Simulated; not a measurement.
Several starts with the same atoms were relaxed. CH2, drawn as [CH2]. Multiplicity 3 throughout.

Atoms are numbered as in this geometry, which each start damages in one way:

```xyz
3

C      0.0032     0.2699     0.0193
H     -0.9828    -0.1241     0.0064
H      0.9796    -0.1458    -0.0257
```
Charge 0, spin multiplicity 3.

Level of theory: PBE/cc-pVDZ, unrestricted.

```tsv
	start	first stationary point	final structure	point group	ΔE (kcal/mol)
A	bond C1-H3 stretched by 0.5 A	minimum	same bonds	C2v	0.0
B	every atom displaced at random, sigma 0.10 A	minimum	same bonds	C2v	0.0
C	all coordinates scaled by 1.25	minimum	same bonds	C2v	0.0
D	bond C1-H2 stretched by 1.4 A	minimum	same bonds	C2v	0.0
E	all coordinates scaled by 0.88	minimum	same bonds	C2v	0.0
```

ΔE is the electronic energy of the final structure above the lowest one found. Bonds are judged by distance (1.2 times the sum of covalent radii, 1.32 for bridging hydrogen, 1.5 where pieces are held stiffly; atoms across a flat four-ring of two O, N, S or halogen bridges, and doubly bridged s-block atoms, are not joined). A few starts can't show that the lowest structure is among them.
The multiplicity was held at 3, the known ground state of CH2; other spin states were not compared.
